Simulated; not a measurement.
Job for the program: U-B3LYP/cc-pVTZ on NH3 (SMILES N), a point of a bond scan (R = 3.243 Å).

Input:
```yaml
crystal:
  periodic: [false, false, false]
  atoms:
    - {symbol: N, position_ang: [0.00036149, -0.00090697, 0.11164536]}
    - {symbol: H, position_ang: [-1.87461889, -2.35761686, -1.09240382]}
    - {symbol: H, position_ang: [-1.11729534, 2.81230199, -1.05285701]}
    - {symbol: H, position_ang: [2.98143096, -0.42838291, -1.09245451]}
basis:
  gaussian:
    orbitals: cc-pVTZ
hamiltonian:
  xc: {name: B3LYP}
magnetization: {spin_polarized: true, initial_magnetization: 0}
```

Output:

```
WARN dft: RAYON_NUM_THREADS=1 ignored (pool sized by the plan → 1); use --threads N
Functional definition: B3LYP
integrals: 0.01 GiB planned
355 factors; their error is unknown
mean field: 0.12 GiB planned
mean field evaluation 1: about -1470.5757 eV, gradient 8.1e1 eV
mean field evaluation 2: about -1300.8996 eV, gradient 6.4e1 eV
mean field evaluation 4: about -1388.0865 eV, gradient 1.6e2 eV
mean field evaluation 8: about -1520.1147 eV, gradient 1.8e-1 eV
mean field evaluation 16: about -1526.8573 eV, gradient 1.9e-1 eV
mean field evaluation 32: about -1526.8553 eV, gradient 7.9e-5 eV
mean field -1526.85532722 eV, -56.1108983356 hartree, gradient 1.2e-5 eV, S^2 2.967997; 2 other end points of the search recorded, 0 dependent functions left out
reference -1526.85557224 eV, -56.1109073398 hartree; 5, 5 occupied and 67, 67 virtual orbitals, 355 factors
Total energy: -1526.85557224 eV, -56.1109073398 hartree
```

Self-consistency was reached. Its determinant has ⟨S²⟩ = 2.97, a mixture of spin states.

Cost: around 1.0 core-seconds (rough).
